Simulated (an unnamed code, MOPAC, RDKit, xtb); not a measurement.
Pair of molecules: H2O (SMILES O) (first 3 atoms) with H2O (SMILES O); geometry from B3LYP-D3(BJ)/def2-TZVP, rigid monomers moved along the line of their centres of mass till O1···H5 is 1.74 Å.
(charge 0, multiplicity 1):
```tsv
atom	x (Å)	y (Å)	z (Å)
O	-0.0923	0.2460	0.6045
H	0.7779	0.2731	0.1918
H	-0.5507	-0.4981	0.1986
O	0.2490	-0.3335	3.2231
H	0.0888	-0.0575	2.3064
H	-0.1466	0.3519	3.7692
```

Interaction energies are E(AB) − E(A) − E(B) at the monomers' geometry in the complex; basis-set methods are counterpoise corrected.

The state that PM3 reach isn't checked.

Programs: unnamed code (Gaussian orbitals); MOPAC for PM3 (differences of heats of formation); RDKit for the force fields; xtb for the GFN methods. Each number belongs to the level named beside it.

**Question.** One of these levels gives -5.68 kcal/mol for the interaction energy. Which one is it?
(A) PBE/def2-TZVPPD
(B) PM3
(C) GFN1-xTB
(D) MMFF94

**Answer.** D, MMFF94. The others give -3.30 (PM3), -4.01 (GFN1-xTB), -4.37 (PBE/def2-TZVPPD)

The unnamed code is a quantum-chemistry and plane-wave program.
